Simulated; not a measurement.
The gradient vanishes at this geometry of C3H6.

```xyz
9

C      0.2104    -0.0588     0.5092
C     -1.0671    -0.3397    -0.2393
C      1.3033     0.4996    -0.0185
H      0.2309    -0.3393     1.5676
H     -1.8233    -0.8029     0.4076
H     -0.8948    -1.0203    -1.0873
H     -1.5035     0.5836    -0.6504
H      2.1982     0.6761     0.5798
H      1.3461     0.8019    -1.0687
```
Charge 0, spin multiplicity 1.

Question: A frequency calculation with PBE/def2-TZVP, restricted follows. What does it show?

Answer: First-order saddle, 213i cm⁻¹. Vibrational wavenumbers (cm⁻¹): 213i, 406, 574, 897, 900, 945, 980, 1015, 1137, 1292, 1350, 1402, 1436, 1439, 1656, 2969, 3023, 3049, 3062, 3071, 3150. The lowest imaginary mode moves mainly H5, H7, H6, H4, H9. Stepping along it and relaxing lowers the energy by 8.23 kJ/mol: the bonds are kept (that point against this one: another conformation, C–C–C–H torsions 0/121/180° against 0/60/180°), and the point group is then Cs (minimum).
